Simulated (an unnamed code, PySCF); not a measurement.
Molecule: C$_{6}$H$_{7}$ (charge 0, doublet). It need not be the lowest isomer of its formula. SMILES: [CH]1CC2=C1CC2
Structure (B3LYP-D3(BJ)/def2-TZVP (unnamed code) minimum search):
```xyz
13

C      1.5049    -0.6047    -0.0748
C      1.4477     0.9175     0.2404
C     -0.0647     0.6214     0.4248
C      0.1296    -0.7140     0.1232
C     -1.3159    -0.9619    -0.3045
C     -1.4881     0.6129    -0.1532
H      2.2884    -1.2384    -0.4675
H      1.6814     1.5434    -0.6246
H      1.9930     1.2927     1.1085
H     -1.4524    -1.3447    -1.3158
H     -1.9166    -1.5534     0.3859
H     -1.5836     1.1128    -1.1202
H     -2.2917     0.9606     0.4989
```
Charge 0, spin multiplicity 2.
Markedly spin-contaminated UHF reference, which strains HF, MP2 and, less, CCSD(T): [CH]1CC2=C1CC2.

Property: enthalpy of formation at 298 K (from the atomisation energy, B3LYP-D3(BJ)/def2-TZVP harmonic zero-point and thermal terms from PySCF, and the atoms' enthalpies of formation in the G2/97 table; no spin-orbit terms, and no core term in the frozen-core levels), in eV. Valence correlation only, unless marked. UHF or UKS for open shells. Spin-orbit coupling is left out. No relativistic terms. The coupled-cluster limit lacks core correlation, which all-electron functionals hold. CBS(X,Y): correlation extrapolated as X^-3; Hartree-Fock from the larger set.

```json
[
 {"level": "PBE0-D4/def2-TZVPD", "program": "unnamed code + dftd4", "enthalpy of formation at 298 K (eV)": "4.61"},
 {"level": "r2SCAN0-D4/def2-TZVPD", "program": "unnamed code + dftd4", "enthalpy of formation at 298 K (eV)": "6.02"},
 {"level": "CAM-B3LYP-D3(BJ)/def2-TZVPD", "program": "unnamed code + dftd3", "enthalpy of formation at 298 K (eV)": "5.57"},
 {"level": "SCS-MP2/cc-pVTZ", "program": "unnamed code", "enthalpy of formation at 298 K (eV)": "7.09"},
 {"level": "SCS-MP2/cc-pVQZ", "program": "unnamed code", "enthalpy of formation at 298 K (eV)": "6.16"},
 {"level": "CCSD(T)/cc-pwCVTZ", "program": "unnamed code", "enthalpy of formation at 298 K (eV)": "7.24"},
 {"level": "CCSD(T)/CBS(cc-pVTZ,cc-pVQZ)", "program": "unnamed code", "enthalpy of formation at 298 K (eV)": "5.91"}
]
```
